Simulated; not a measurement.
# Nudged elastic band run: C₂H₄ClN

The input (input.yaml):

```yaml
crystal:
  periodic: [false, false, false]
  atoms:
    - { symbol: "N", position_ang: [-0.671852, 1.538957, -0.220598] }
    - { symbol: C, position_ang: [0.074585, 0.704155, 0.384604] }
    - { symbol: C, position_ang: [0.322385, -0.756622, 0.069934] }
    - { symbol: Cl, position_ang: [-0.589856, -1.333938, -1.362503] }
    - { symbol: H, position_ang: [-1.127163, 1.05416, -1.022472] }
    - { symbol: H, position_ang: [0.645865, 1.051783, 1.277305] }
    - { symbol: H, position_ang: [0.035391, -1.387533, 0.937009] }
    - { symbol: H, position_ang: [1.402745, -0.927963, -0.119078] }
basis:
  gaussian: { orbitals: def2-SVP }
hamiltonian:
  xc: pbe
  dispersion: d4
neb:
  order_check: false
  images: 9
  f_tol: 0.05
  max_iterations: 60
  max_displacement: 0.5
  optimiser: fire
  final_atoms:
    - { symbol: "N", position_ang: [-0.75862774, 1.53884407, 0.21127298] }
    - { symbol: C, position_ang: [0.21587038, 0.74171685, -0.00658177] }
    - { symbol: C, position_ang: [0.18992177, -0.76584094, 0.03494895] }
    - { symbol: Cl, position_ang: [0.89724289, -1.45663353, -1.4766595] }
    - { symbol: H, position_ang: [-1.62502252, 0.99819293, 0.40501043] }
    - { symbol: H, position_ang: [1.2105661, 1.18090622, -0.24392005] }
    - { symbol: H, position_ang: [-0.84398439, -1.15111641, 0.14233899] }
    - { symbol: H, position_ang: [0.80613352, -1.14307019, 0.87779098] }
  initial_path:
    images:
      - { positions_ang: [[-0.671852, 1.538957, -0.220598], [0.074585, 0.704155, 0.384604], [0.322385, -0.756622, 0.069934], [-0.589856, -1.333938, -1.362503], [-1.127163, 1.05416, -1.022472], [0.645865, 1.051783, 1.277305], [0.035391, -1.387533, 0.937009], [1.402745, -0.927963, -0.119078]] }
      - { positions_ang: [[-0.68844664, 1.51883945, -0.18411064], [0.10098249, 0.70787341, 0.35673984], [0.30580105, -0.75731913, 0.06165659], [-0.45219591, -1.30933414, -1.41151373], [-1.21615978, 1.02319063, -0.90573803], [0.73843385, 1.08370686, 1.1561805], [-0.07271785, -1.35626837, 0.88442494], [1.37640278, -0.96768972, -0.01343847]] }
      - { positions_ang: [[-0.70504128, 1.4987219, -0.14762329], [0.12737999, 0.71159182, 0.32887568], [0.2892171, -0.75801625, 0.05337918], [-0.31453581, -1.28473028, -1.46052445], [-1.30515656, 0.99222126, -0.78900406], [0.8310027, 1.11563072, 1.035056], [-0.18082669, -1.32500373, 0.83184088], [1.35006056, -1.00741645, 0.09220106]] }
      - { positions_ang: [[-0.72163592, 1.47860435, -0.11113593], [0.15377748, 0.71531024, 0.30101151], [0.27263316, -0.75871338, 0.04510177], [-0.17687572, -1.26012641, -1.50953518], [-1.39415334, 0.96125189, -0.67227008], [0.92357155, 1.14755458, 0.9139315], [-0.28893554, -1.2937391, 0.77925683], [1.32371834, -1.04714317, 0.19784059]] }
      - { positions_ang: [[-0.73823056, 1.4584868, -0.07464858], [0.18017497, 0.71902865, 0.27314735], [0.25604921, -0.75941051, 0.03682435], [-0.03921562, -1.23552255, -1.55854591], [-1.48315012, 0.93028252, -0.55553611], [1.01614039, 1.17947844, 0.792807], [-0.39704438, -1.26247447, 0.72667277], [1.29737611, -1.08686989, 0.30348012]] }
      - { positions_ang: [[-0.7548252, 1.43836925, -0.03816122], [0.20657246, 0.72274706, 0.24528319], [0.23946526, -0.76010763, 0.02854694], [0.09844447, -1.21091869, -1.60755664], [-1.5721469, 0.89931315, -0.43880214], [1.10870924, 1.21140231, 0.6716825], [-0.50515323, -1.23120983, 0.67408871], [1.27103389, -1.12659661, 0.40911965]] }
      - { positions_ang: [[-0.75558571, 1.45846422, 0.01172562], [0.20843205, 0.72654102, 0.1949102], [0.22955656, -0.7612543, 0.02982734], [0.25820415, -1.26006166, -1.58137721], [-1.58272202, 0.91908911, -0.27003963], [1.12908061, 1.20530309, 0.48856199], [-0.57291946, -1.21519115, 0.56773877], [1.17805382, -1.12989133, 0.50285392]] }
      - { positions_ang: [[-0.75634622, 1.47855918, 0.06161246], [0.21029163, 0.73033498, 0.1445372], [0.21964787, -0.76240096, 0.03110774], [0.41796384, -1.30920463, -1.55519778], [-1.59329715, 0.93886506, -0.10127711], [1.14945199, 1.19920387, 0.30544148], [-0.6406857, -1.19917246, 0.46138882], [1.08507374, -1.13318604, 0.59658818]] }
      - { positions_ang: [[-0.75710673, 1.49865414, 0.1114993], [0.21215121, 0.73412894, 0.09416421], [0.20973917, -0.76354762, 0.03238815], [0.57772352, -1.35834759, -1.52901836], [-1.60387227, 0.95864102, 0.0674854], [1.16982336, 1.19310466, 0.12232097], [-0.70845193, -1.18315378, 0.35503888], [0.99209367, -1.13648076, 0.69032245]] }
      - { positions_ang: [[-0.75786723, 1.51874911, 0.16138614], [0.21401079, 0.73792289, 0.04379122], [0.19983047, -0.76469428, 0.03366855], [0.73748321, -1.40749056, -1.50283893], [-1.61444739, 0.97841697, 0.23624791], [1.19019473, 1.18700544, -0.06079954], [-0.77621816, -1.1671351, 0.24868893], [0.89911359, -1.13977548, 0.78405672]] }
      - { positions_ang: [[-0.75862774, 1.53884407, 0.21127298], [0.21587038, 0.74171685, -0.00658177], [0.18992177, -0.76584094, 0.03494895], [0.89724289, -1.45663353, -1.4766595], [-1.62502252, 0.99819293, 0.40501043], [1.2105661, 1.18090622, -0.24392005], [-0.84398439, -1.15111641, 0.14233899], [0.80613352, -1.14307019, 0.87779098]] }
```

Run as:

```bash
$ dft run input.yaml --threads 1 --pin off --max-ram 2048MiB --backend cpu --events-out ev --progress --plain --runs-dir out
```

Output, in part (warnings, iteration lines, the closing report on the highest movable image, with atoms numbered from 0):

```
NEB end point (image 0): max|allowed force component| = 5.214e-3 eV/Å (the criterion of neb.relax_end_points is 1.000e-2)
NEB end point (image 10): max|allowed force component| = 5.426e-3 eV/Å (the criterion of neb.relax_end_points is 1.000e-2)
NEB iter   1: max|band force component| = 3.269e0 eV/Å  barrier→ = 0.5949 eV  barrier← = 0.4803 eV  Δτ_max = 0.0619 Å  (295 SCF iters)
NEB iter   2: max|band force component| = 3.226e0 eV/Å  barrier→ = 0.3763 eV  barrier← = 0.2617 eV  Δτ_max = 0.0150 Å  (263 SCF iters)
NEB iter   3: max|band force component| = 2.072e0 eV/Å  barrier→ = 0.2914 eV  barrier← = 0.1768 eV  Δτ_max = 0.0241 Å  (284 SCF iters)
NEB iter   4: max|band force component| = 1.067e0 eV/Å  barrier→ = 0.2395 eV  barrier← = 0.1249 eV  Δτ_max = 0.0011 Å  (280 SCF iters)
NEB iter   5: max|band force component| = 9.627e-1 eV/Å  barrier→ = 0.2367 eV  barrier← = 0.1221 eV  Δτ_max = 0.0020 Å  (196 SCF iters)
NEB iter   6: max|band force component| = 7.704e-1 eV/Å  barrier→ = 0.2319 eV  barrier← = 0.1173 eV  Δτ_max = 0.0027 Å  (262 SCF iters)
NEB iter   7: max|band force component| = 6.805e-1 eV/Å  barrier→ = 0.2262 eV  barrier← = 0.1116 eV  Δτ_max = 0.0031 Å  (273 SCF iters)
NEB iter   8: max|band force component| = 6.095e-1 eV/Å  barrier→ = 0.2207 eV  barrier← = 0.1061 eV  Δτ_max = 0.0034 Å  (281 SCF iters)
NEB iter   9: max|band force component| = 5.240e-1 eV/Å  barrier→ = 0.2157 eV  barrier← = 0.1011 eV  Δτ_max = 0.0038 Å  (287 SCF iters)
NEB iter  10: max|band force component| = 4.848e-1 eV/Å  barrier→ = 0.2110 eV  barrier← = 0.0964 eV  CI = image 6  Δτ_max = 0.0046 Å  (284 SCF iters)
NEB iter  11: max|band force component| = 4.292e-1 eV/Å  barrier→ = 0.2058 eV  barrier← = 0.0913 eV  CI = image 6  Δτ_max = 0.0053 Å  (289 SCF iters)
NEB iter  12: max|band force component| = 3.175e-1 eV/Å  barrier→ = 0.2006 eV  barrier← = 0.0860 eV  CI = image 6  Δτ_max = 0.0058 Å  (288 SCF iters)
NEB iter  13: max|band force component| = 1.811e-1 eV/Å  barrier→ = 0.1968 eV  barrier← = 0.0822 eV  CI = image 6  Δτ_max = 0.0064 Å  (287 SCF iters)
NEB iter  14: max|band force component| = 2.607e-1 eV/Å  barrier→ = 0.1963 eV  barrier← = 0.0817 eV  CI = image 6  Δτ_max = 0.0002 Å  (286 SCF iters)
NEB iter  15: max|band force component| = 2.437e-1 eV/Å  barrier→ = 0.1962 eV  barrier← = 0.0816 eV  CI = image 6  Δτ_max = 0.0003 Å  (166 SCF iters)
NEB iter  16: max|band force component| = 2.111e-1 eV/Å  barrier→ = 0.1960 eV  barrier← = 0.0814 eV  CI = image 6  Δτ_max = 0.0004 Å  (169 SCF iters)
NEB iter  17: max|band force component| = 1.662e-1 eV/Å  barrier→ = 0.1958 eV  barrier← = 0.0812 eV  CI = image 6  Δτ_max = 0.0005 Å  (181 SCF iters)
NEB iter  18: max|band force component| = 1.288e-1 eV/Å  barrier→ = 0.1955 eV  barrier← = 0.0810 eV  CI = image 6  Δτ_max = 0.0006 Å  (186 SCF iters)
NEB iter  19: max|band force component| = 1.263e-1 eV/Å  barrier→ = 0.1953 eV  barrier← = 0.0808 eV  CI = image 6  Δτ_max = 0.0006 Å  (188 SCF iters)
NEB iter  20: max|band force component| = 1.232e-1 eV/Å  barrier→ = 0.1952 eV  barrier← = 0.0806 eV  CI = image 6  Δτ_max = 0.0007 Å  (185 SCF iters)
NEB iter  21: max|band force component| = 1.191e-1 eV/Å  barrier→ = 0.1950 eV  barrier← = 0.0804 eV  CI = image 6  Δτ_max = 0.0008 Å  (189 SCF iters)
NEB iter  22: max|band force component| = 1.226e-1 eV/Å  barrier→ = 0.1948 eV  barrier← = 0.0802 eV  CI = image 6  Δτ_max = 0.0010 Å  (189 SCF iters)
NEB iter  23: max|band force component| = 1.331e-1 eV/Å  barrier→ = 0.1946 eV  barrier← = 0.0800 eV  CI = image 6  Δτ_max = 0.0012 Å  (187 SCF iters)
NEB iter  24: max|band force component| = 1.135e-1 eV/Å  barrier→ = 0.1942 eV  barrier← = 0.0796 eV  CI = image 6  Δτ_max = 0.0014 Å  (190 SCF iters)
NEB iter  25: max|band force component| = 1.076e-1 eV/Å  barrier→ = 0.1938 eV  barrier← = 0.0792 eV  CI = image 6  Δτ_max = 0.0017 Å  (199 SCF iters)
NEB iter  26: max|band force component| = 1.039e-1 eV/Å  barrier→ = 0.1934 eV  barrier← = 0.0788 eV  CI = image 6  Δτ_max = 0.0020 Å  (253 SCF iters)
NEB iter  27: max|band force component| = 9.784e-2 eV/Å  barrier→ = 0.1931 eV  barrier← = 0.0785 eV  CI = image 6  Δτ_max = 0.0024 Å  (253 SCF iters)
NEB iter  28: max|band force component| = 1.091e-1 eV/Å  barrier→ = 0.1928 eV  barrier← = 0.0782 eV  CI = image 6  Δτ_max = 0.0027 Å  (233 SCF iters)
NEB iter  29: max|band force component| = 7.921e-2 eV/Å  barrier→ = 0.1924 eV  barrier← = 0.0778 eV  CI = image 6  Δτ_max = 0.0032 Å  (244 SCF iters)
NEB iter  30: max|band force component| = 6.668e-2 eV/Å  barrier→ = 0.1921 eV  barrier← = 0.0775 eV  CI = image 6  Δτ_max = 0.0038 Å  (269 SCF iters)
NEB iter  31: max|band force component| = 9.121e-2 eV/Å  barrier→ = 0.1919 eV  barrier← = 0.0773 eV  CI = image 6  Δτ_max = 0.0042 Å  (272 SCF iters)
NEB iter  32: max|band force component| = 4.002e-2 eV/Å  barrier→ = 0.1916 eV  barrier← = 0.0771 eV  CI = image 6  Δτ_max = 0.0000 Å  (527 SCF iters)
Total energy: -16134.79511733 eV, -592.9427840049 hartree
Atom 0 at    -0.797433     1.495364     0.004588 Å, force     0.035639    -0.000567     0.007069 eV/Å
Atom 1 at     0.217350     0.745136     0.204079 Å, force    -0.038663     0.029270    -0.012161 eV/Å
Atom 2 at     0.273748    -0.764664     0.081549 Å, force    -0.002804    -0.024093     0.017276 eV/Å
Atom 3 at     0.245132    -1.278409    -1.652980 Å, force     0.010477     0.008146    -0.037624 eV/Å
Atom 4 at    -1.615305     0.919551    -0.279347 Å, force     0.000176    -0.019989     0.005987 eV/Å
Atom 5 at     1.173003     1.237115     0.490667 Å, force     0.008076     0.024652    -0.007851 eV/Å
Atom 6 at    -0.603226    -1.236067     0.567843 Å, force    -0.015696     0.001685     0.016579 eV/Å
Atom 7 at     1.198831    -1.175027     0.527801 Å, force     0.002795    -0.019103     0.010724 eV/Å
Dipole moment:     0.054736    -0.312080     0.281351 e Å
```

The run converged. Another band between the same ends (9 images) ends at a top of the same energy, where a vibrational analysis finds 1 clearly imaginary mode.

Final band (atoms are numbered from 1 in the order of the input):

```
image  path coordinate (Å)  energy (eV)  dihedral N1–C2–C3–Cl4 (°)
    0                 0.00        0.000                          0
    1                 0.32        0.014                         12
    2                 0.65        0.053                         25
    3                 0.98        0.105                         37
    4                 1.31        0.154                         49
    5                 1.64        0.185                         61
    6                 1.98        0.192                         73
    7                 2.34        0.175                         87
    8                 2.71        0.148                        101
    9                 3.07        0.124                        115
   10                 3.44        0.115                        129
```

The run took 10 min on 1 thread of Intel(R) Xeon(R) Processor @ 2.70GHz (shared host), peak memory 0.12 GiB.
